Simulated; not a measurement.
Diatomic HF, closed-shell singlet (the spin of the measured ground state).

```tsv
level	bond energy D_e (kcal/mol)	minus measured
SVWN5/def2-TZVPP	161.20	19.94
PBE/def2-TZVPP	141.04	-0.22
r2SCAN/def2-TZVPP	137.48	-3.79
B97M-V/def2-TZVPP	136.73	-4.54
B3LYP/def2-TZVPP	138.32	-2.95
PBE0/def2-TZVPP	136.07	-5.20
BHLYP/def2-TZVPP	130.98	-10.29
CAM-B3LYP/def2-TZVPP	139.19	-2.08
wB97X-V/def2-TZVPP	137.72	-3.55
wB97M-V/def2-TZVPP	138.89	-2.37
B2PLYP/def2-TZVPP	138.30	-2.97
CCSD/aug-cc-pVTZ	137.28	-3.99
CCSD/def2-TZVPP	136.09	-5.18
CCSD/aug-cc-pVQZ	138.79	-2.48
CCSD/def2-QZVPP	138.31	-2.96
CCSD/aug-cc-pV5Z	139.03	-2.24
CCSD(T)/aug-cc-pVTZ	139.26	-2.01
CCSD(T)/def2-TZVPP	137.85	-3.42
CCSD(T)/aug-cc-pVQZ	140.89	-0.37
CCSD(T)/def2-QZVPP	140.35	-0.92
CCSD(T)/aug-cc-pV5Z	141.17	-0.10
CCSD(T)/CBS(def2-TZVPP, def2-QZVPP)	141.90	0.63
CCSD(T)/CBS(aug-cc-pVQZ, aug-cc-pV5Z)	141.49	0.22
```

Measured: 141.27 kcal/mol (measured D0 [from 0 K enthalpies of formation in NIST CCCBDB] plus the zero-point energy at CCSD(T)/CBS(aug-cc-pVQZ, aug-cc-pV5Z); spin–orbit terms not removed).

The rows run from 130.98 (BHLYP/def2-TZVPP) to 161.20 kcal/mol (SVWN5/def2-TZVPP). From aug-cc-pVTZ to aug-cc-pV5Z CCSD(T) changes by 1.91. The 11 functionals in def2-TZVPP without D3 or D4 span 30.23, from BHLYP to SVWN5.

D_e counts from the fitted minimum to each atom's lowest state at the same level, without counterpoise. The singlet is restricted.

Cores are frozen in the correlated methods. CBS: X⁻³ extrapolation of the correlation energy, Hartree–Fock from the larger set.

Codes used: the program. Each number belongs to the level named beside it.
